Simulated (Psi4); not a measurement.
# C2H5O− (SMILES CC[O-]) at 6 levels

Aim: a comparison of 6 runs (HF/STO-3G, HF/3-21G, B3LYP/6-31G*, B2PLYP/def2-SVPD, TPSSh/def2-SVPD, wB97M-V/def2-SVPD) of C2H5O−. 

The calculation is run with Psi4 1.11.

2 further runs of the same task are left out: 2 set aside as unsound or not needed. Runs told in other sessions of the task aren't counted.

## Step 1: The molecule

C2H5O− has 8 atoms, charge -1, and is taken as a singlet. SMILES: `CC[O-]`. The C1–C2 distance was set to 2.786 Å, away from the relaxed value. At this shape a bond of the SMILES string is far longer than usual.

Bond lengths: C2–O3 1.325 Å, C1–H4 1.103 Å, C1–H5 1.097 Å, C1–H6 1.097 Å, C2–H7 1.138 Å, C2–H8 1.138 Å. Angles: O3–C2–H7 114.8°, O3–C2–H8 114.8°, H7–C2–H8 102.5°, H4–C1–H5 108.9°, H4–C1–H6 108.9°, H5–C1–H6 107.6°.

## Step 2: The energy at HF/STO-3G (run 1)

Input file c2h5o.in:

```
memory 2.2 GB

molecule mol {
  -1 1
  C
  C 1 2.7861
  O 2 1.325261 1 114.36665
  H 1 1.103057 2 112.16064 3 -179.99715
  H 1 1.096849 4 108.9262 2 121.44085
  H 1 1.096864 5 107.61883 4 -117.94662
  H 2 1.137865 3 114.78954 1 120.81478
  H 2 1.137871 7 102.46358 3 -125.10481
  symmetry c1
}

set {
  basis STO-3G
  puream true
  e_convergence 1e-09
  d_convergence 1e-08
  scf_type pk
}

energy_value, wavefunction = energy("scf", return_wfn=True)
print_variables()
```

Launch:

```console
psi4 c2h5o.in c2h5o.out -n 1
```

c2h5o.out:

```text
[...]
  Running in c1 symmetry.
[...]
  Nuclear repulsion =   61.494029496314191
[...]
  Multiplicity = 1
[...]
  Nalpha       = 13
  Nbeta        = 13
[...]
    Number of basis functions: 20
[...]
   @RHF iter   1:  -151.01580628359943   -2.49667e+00   2.17493e-02 ADIIS/DIIS
[...]
   @RHF iter  13:  -151.16598384307474   -1.42109e-13   1.13918e-09 DIIS
[...]
    Orbital Energies [Eh]
    ---------------------
    Doubly Occupied:
       1A    -19.958546     2A    -10.869673     3A    -10.555996
       4A     -1.008296     5A     -0.575041     6A     -0.528040
       7A     -0.344036     8A     -0.256723     9A     -0.177763
      10A     -0.174472    11A     -0.147815    12A     -0.087707
      13A      0.119447
[...]
  @RHF Final Energy:  -151.16598384307474
   => Energetics <=
    Nuclear Repulsion Energy =             61.4940294963141909
    One-Electron Energy =                -336.1907063715389086
    Two-Electron Energy =                 123.5306930321499976
    Total Energy =                       -151.1659838430747413
[...]
 Multipole Moments:
 ------------------------------------------------------------------------------------
     Multipole            Electronic (a.u.)      Nuclear  (a.u.)        Total (a.u.)
 ------------------------------------------------------------------------------------
 L = 1.  Multiply by 2.5417464519 to convert [e a0] to [Debye]
 Dipole X            :         -0.0000212            0.0000095           -0.0000117
 Dipole Y            :         -2.9510364            3.0551012            0.1040648
 Dipole Z            :          6.6234541           -4.8657023            1.7577518
 Magnitude           :                                                    1.7608296
[...]
```

Wall time 1.9 s (1 thread of Intel Xeon 6975P-C (Granite Rapids), shared host); peak memory 0.18 GiB.

## Step 3: Energy and forces at HF/3-21G (run 2)

Input file input.json:

```json
{
  "schema_name": "qcschema_input",
  "schema_version": 1,
  "molecule": {
    "schema_name": "qcschema_molecule",
    "schema_version": 2,
    "symbols": ["C", "C", "O", "H", "H", "H", "H", "H"],
    "geometry": [-2.18768302, 2.82694524, -1.27360738, 0.86094033, -1.08428706, 0.49501376, 3.20584478, -0.39848655, 1.04549098, -4.12102403, 2.18118803, -1.70975617, -1.34849344, 3.64069911, -2.98528351, -2.28596768, 4.32855942, 0.15183194, 0.69819711, -2.61536206, -1.00595791, -0.2414692, -1.92612225, 2.13807393],
    "molecular_charge": -1,
    "molecular_multiplicity": 1,
    "fix_symmetry": "c1"
  },
  "driver": "gradient",
  "model": {
    "method": "scf",
    "basis": "3-21G"
  },
  "keywords": {
    "puream": true,
    "e_convergence": 1e-09,
    "d_convergence": 1e-08,
    "scf_type": "pk"
  }
}
```

Launch:

```console
psi4 --qcschema input.json -n 1 --memory 2200MB
```

stdout:

```text
[...]
  Running in c1 symmetry.
[...]
  Nuclear repulsion =   61.494023737049531
[...]
  Multiplicity = 1
[...]
  Nalpha       = 13
  Nbeta        = 13
[...]
    Number of basis functions: 37
[...]
   @RHF iter   1:  -152.31652928267954   -1.35389e+00   1.41799e-02 ADIIS/DIIS
[...]
   @RHF iter  13:  -152.45336060823888   -1.25056e-12   7.16303e-09 DIIS
[...]
    Orbital Energies [Eh]
    ---------------------
    Doubly Occupied:
       1A    -20.191836     2A    -11.084062     3A    -10.888685
       4A     -1.084689     5A     -0.649894     6A     -0.634455
       7A     -0.409753     8A     -0.347092     9A     -0.283830
      10A     -0.280742    11A     -0.251031    12A     -0.176718
      13A     -0.030643
[...]
  @RHF Final Energy:  -152.45336060823888
   => Energetics <=
    Nuclear Repulsion Energy =             61.4940237370495311
    One-Electron Energy =                -335.2679035732955981
    Two-Electron Energy =                 121.3205192280071714
    Total Energy =                       -152.4533606082388815
[...]
 Multipole Moments:
 ------------------------------------------------------------------------------------
     Multipole            Electronic (a.u.)      Nuclear  (a.u.)        Total (a.u.)
 ------------------------------------------------------------------------------------
 L = 1.  Multiply by 2.5417464519 to convert [e a0] to [Debye]
 Dipole X            :          5.2678720           -5.1564920            0.1113799
 Dipole Y            :         -2.8018307            1.6682797           -1.1335510
 Dipole Z            :          2.1886497           -1.9068659            0.2817838
 Magnitude           :                                                    1.1733480
[...]
  -Total Gradient:
     Atom            X                  Y                   Z
    ------   -----------------  -----------------  -----------------
       1       -0.010726764674     0.022923204474    -0.008239746350
       2       -0.089060042402     0.045431978584    -0.036578106714
       3        0.084373121673     0.004978106495     0.024124724918
       4       -0.003188388789    -0.001396072319    -0.000646335945
       5       -0.000274949619     0.003306960354    -0.000517328782
       6       -0.000123385013     0.003201622042    -0.001020976981
       7        0.011580421973    -0.040747534047     0.004480577496
       8        0.007419986850    -0.037698265582     0.018397192358
[...]
```

The result, in JSON:

```text
{
 "driver": "gradient",
 "model": {
  "method": "scf",
  "basis": "3-21G"
 },
 "success": true,
 "return_result": [-0.010726764673528483, 0.02292320447422963, -0.008239746350047455, -0.08906004240167448, 0.045431978583762744, -0.036578106713881425, 0.0843731216729191, 0.004978106494752346, 0.024124724918036217, -0.0031883887887937945, -0.001396072319449708, -0.0006463359445373421, -0.0002749496191846168, 0.003306960354418409, -0.0005173287824566108, -0.0001233850133271694, 0.003201622041798524, -0.0010209769812316583, 0.0115804219728651, -0.04074753404731296, 0.004480577496378493, 0.007419986850284985, -0.037698265582052, 0.0183971923577419],
 "properties": {
  "calcinfo_nbasis": 37,
  "calcinfo_nmo": 37,
  "calcinfo_nalpha": 13,
  "calcinfo_nbeta": 13,
  "calcinfo_natom": 8,
  "nuclear_repulsion_energy": 61.49402373704953,
  "return_energy": -152.45336060823888,
  "return_gradient": [-0.010726764673528483, 0.02292320447422963, -0.008239746350047455, -0.08906004240167448, 0.045431978583762744, -0.036578106713881425, 0.0843731216729191, 0.004978106494752346, 0.024124724918036217, -0.0031883887887937945, -0.001396072319449708, -0.0006463359445373421, -0.0002749496191846168, 0.003306960354418409, -0.0005173287824566108, -0.0001233850133271694, 0.003201622041798524, -0.0010209769812316583, 0.0115804219728651, -0.04074753404731296, 0.004480577496378493, 0.007419986850284985, -0.037698265582052, 0.0183971923577419],
  "scf_one_electron_energy": -335.2679035732956,
  "scf_two_electron_energy": 121.32051922800717,
  "scf_dipole_moment": [0.1113799325759608, -1.133551048221856, 0.28178382065695384],
  "scf_total_energy": -152.45336060823888,
  "scf_total_gradient": [-0.010726764673528483, 0.02292320447422963, -0.008239746350047455, -0.08906004240167448, 0.045431978583762744, -0.036578106713881425, 0.0843731216729191, 0.004978106494752346, 0.024124724918036217, -0.0031883887887937945, -0.001396072319449708, -0.0006463359445373421, -0.0002749496191846168, 0.003306960354418409, -0.0005173287824566108, -0.0001233850133271694, 0.003201622041798524, -0.0010209769812316583, 0.0115804219728651, -0.04074753404731296, 0.004480577496378493, 0.007419986850284985, -0.037698265582052, 0.0183971923577419],
  "scf_iterations": 13
 }
}
```

Run time: 2.4 s. Hardware: 1 thread of Intel Xeon 6975P-C (Granite Rapids), shared host; peak memory 0.18 GiB.

## Step 4: The energy at B3LYP/6-31G(d) (spherical functions) (run 3)

Edit input.json of step 3 so:

```diff
@@ -12,8 +12,9 @@
   },
-  "driver": "gradient",
+  "driver": "energy",
   "model": {
-    "method": "scf",
-    "basis": "3-21G"
+    "method": "b3lyp",
+    "basis": "6-31G*"
   },
   "keywords": {
+    "reference": "rks",
     "puream": true,
@@ -21,3 +22,5 @@
     "d_convergence": 1e-08,
-    "scf_type": "pk"
+    "scf_type": "pk",
+    "dft_radial_points": 99,
+    "dft_spherical_points": 590
   }
```

Launch:

```console
psi4 --qcschema input.json -n 1 --memory 2200MB
```

stdout:

```text
[...]
  Running in c1 symmetry.
[...]
  Nuclear repulsion =   61.494023737049531
[...]
  Multiplicity = 1
[...]
  Nalpha       = 13
  Nbeta        = 13
[...]
    Number of basis functions: 52
[...]
   @RKS iter   1:  -153.92423283530036   -6.32514e-01   1.66826e-02 ADIIS/DIIS
[...]
   @RKS iter  12:  -154.31291450621333   -4.54747e-13   1.17068e-09 DIIS
[...]
    Orbital Energies [Eh]
    ---------------------
    Doubly Occupied:
       1A    -18.877632     2A    -10.040915     3A     -9.930480
       4A     -0.729989     5A     -0.429431     6A     -0.390036
       7A     -0.209396     8A     -0.170985     9A     -0.159695
      10A     -0.156606    11A     -0.100645    12A     -0.002664
      13A      0.049957
[...]
  @RKS Final Energy:  -154.31291450621333
   => Energetics <=
    Nuclear Repulsion Energy =             61.4940237370495311
    One-Electron Energy =                -336.8648561094677234
    Two-Electron Energy =                 138.3741381581597523
    DFT Exchange-Correlation Energy =     -17.3162202919548918
    Empirical Dispersion Energy =           0.0000000000000000
    VV10 Nonlocal Energy =                  0.0000000000000000
    Total Energy =                       -154.3129145062133318
[...]
 Multipole Moments:
 ------------------------------------------------------------------------------------
     Multipole            Electronic (a.u.)      Nuclear  (a.u.)        Total (a.u.)
 ------------------------------------------------------------------------------------
 L = 1.  Multiply by 2.5417464519 to convert [e a0] to [Debye]
 Dipole X            :          5.0961030           -5.1564920           -0.0603891
 Dipole Y            :         -2.2386995            1.6682797           -0.5704198
 Dipole Z            :          2.0138571           -1.9068659            0.1069912
 Magnitude           :                                                    0.5835004
[...]
```

The result, in JSON:

```text
{
 "driver": "energy",
 "model": {
  "method": "b3lyp",
  "basis": "6-31G*"
 },
 "success": true,
 "return_result": -154.31291450621333,
 "properties": {
  "calcinfo_nbasis": 52,
  "calcinfo_nmo": 52,
  "calcinfo_nalpha": 13,
  "calcinfo_nbeta": 13,
  "calcinfo_natom": 8,
  "nuclear_repulsion_energy": 61.49402373704953,
  "return_energy": -154.31291450621333,
  "scf_one_electron_energy": -336.8648561094677,
  "scf_two_electron_energy": 138.37413815815975,
  "scf_xc_energy": -17.31622029195489,
  "scf_dipole_moment": [-0.06038906207082384, -0.5704197907970112, 0.10699116239946127],
  "scf_total_energy": -154.31291450621333,
  "scf_iterations": 12
 }
}
```

It took 9 s on 1 thread of Intel Xeon 6975P-C (Granite Rapids), shared host; peak memory 0.8 GiB.

Runs 4 to 5 aren't shown in full; the table further down has their settings and results.

## Step 5: A single-point energy at wB97M-V/def2-SVPD (run 6)

Input file c2h5o.xyz:

```xyz
8
C2H5O
C     -1.157672     1.495955    -0.673964
C      0.455590    -0.573780     0.261950
O      1.696460    -0.210870     0.553250
H     -2.180752     1.154235    -0.904764
H     -0.713592     1.926575    -1.579744
H     -1.209682     2.290575     0.080346
H      0.369470    -1.383990    -0.532330
H     -0.127780    -1.019260     1.131420
```

Input file job.py:

```python
import psi4

psi4.set_memory('2200 MB')
psi4.set_num_threads(1)
psi4.set_output_file('psi4.out', False)

with open('c2h5o.xyz') as f:
    atoms = ''.join(f.readlines()[2:])
molecule = psi4.geometry('-1 1\n' + atoms + 'symmetry c1\nno_reorient\nno_com')

options = {'puream': True, 'e_convergence': 1e-09, 'd_convergence': 1e-08, 'scf_type': 'pk', 'dft_radial_points': 99, 'dft_spherical_points': 590}
psi4.set_options(options)

E = psi4.energy('wb97m-v/def2-SVPD')
print('E =', round(E, 9))
```

Launch:

```console
python job.py
```

psi4.out:

```text
[...]
  Running in c1 symmetry.
[...]
  Nuclear repulsion =   61.494023695761584
[...]
  Multiplicity = 1
[...]
  Nalpha       = 13
  Nbeta        = 13
[...]
    Number of basis functions: 103
[...]
   @RKS iter   1:  -153.86388175159976   -1.01035e+00   7.19158e-03 ADIIS/DIIS
[...]
   @RKS iter  12:  -154.14598301610167   -2.06057e-11   6.75212e-09 DIIS
[...]
    Orbital Energies [Eh]
    ---------------------
    Doubly Occupied:
       1A    -19.124626     2A    -10.263570     3A    -10.127097
       4A     -0.888506     5A     -0.552219     6A     -0.528558
       7A     -0.349334     8A     -0.319024     9A     -0.270512
      10A     -0.267620    11A     -0.250422    12A     -0.146564
      13A     -0.066551
[...]
  @RKS Final Energy:  -154.14598301610167
   => Energetics <=
    Nuclear Repulsion Energy =             61.4940236957615838
    One-Electron Energy =                -335.7700769863130290
    Two-Electron Energy =                 134.8350419788987438
    DFT Exchange-Correlation Energy =     -14.8100009514657707
    Empirical Dispersion Energy =           0.0000000000000000
    VV10 Nonlocal Energy =                  0.1050292470167904
    Total Energy =                       -154.1459830161016669
[...]
 Multipole Moments:
 ------------------------------------------------------------------------------------
     Multipole            Electronic (a.u.)      Nuclear  (a.u.)        Total (a.u.)
 ------------------------------------------------------------------------------------
 L = 1.  Multiply by 2.5417464519 to convert [e a0] to [Debye]
 Dipole X            :        -10.9929930           10.3875448           -0.6054481
 Dipole Y            :        -14.2421274           12.8770190           -1.3651084
 Dipole Z            :         -0.1629525            0.2812744            0.1183219
 Magnitude           :                                                    1.4980282
[...]
```

Standard output:

```text
E = -154.145983016
```

Run time: 2 min. Hardware: 1 thread of Intel Xeon 6975P-C (Granite Rapids), shared host; peak memory 1.1 GiB.

## Step 6: All runs side by side

| run | level | task | integration grid | energy (Eh) | HOMO energy (eV) | LUMO energy (eV) | HOMO–LUMO gap (eV) | wall time |
| --- | --- | --- | --- | --- | --- | --- | --- | --- |
| 1 | HF/STO-3G | energy | – | -151.165984 | 3.25 | 12.25 | 9.00 | 1.9 s |
| 2 | HF/3-21G | gradient | – | -152.453361 | -0.83 | 8.96 | 9.80 | 2.4 s |
| 3 | B3LYP/6-31G* (spherical functions) | energy | 99 radial × 590 angular | -154.312915 | 1.36 | 5.02 | 3.66 | 9 s |
| 4 | B2PLYP/def2-SVPD (density fitting for correlation) | energy | 99 radial × 590 angular | -154.077937 | -0.58 | 5.03 | 5.61 | 15 s |
| 5 | TPSSh/def2-SVPD | energy | 99 radial × 590 angular | -154.247005 | 0.64 | 3.59 | 2.95 | 35 s |
| 6 | wB97M-V/def2-SVPD | energy | 99 radial × 590 angular | -154.145983 | -1.81 | 5.66 | 7.47 | 2 min |

## Step 7: What came out

| quantity | value |
| --- | --- |
| run 6: total energy | -154.14598 Eh |
| run 6: HOMO energy | -1.81 eV |
| run 6: LUMO energy | 5.66 eV |
| run 6: HOMO–LUMO gap (to an unbound level, set by the basis) | 7.47 eV |

**Reading.** The HOMO–LUMO gap runs from 2.95 eV (TPSSh/def2-SVPD) to 9.80 eV (HF/3-21G). The two ends differ in method and basis. The empty levels of an anion lie above zero and hang on the basis. Totals of different functionals can't be ranked against each other. In runs 1, 3, 5 the HOMO lies above zero, from self-interaction, a short basis or an electron that isn't bound. In run 1 the basis is minimal, so the values are rough. All runs together took 3.1 min, the longest 2 min.
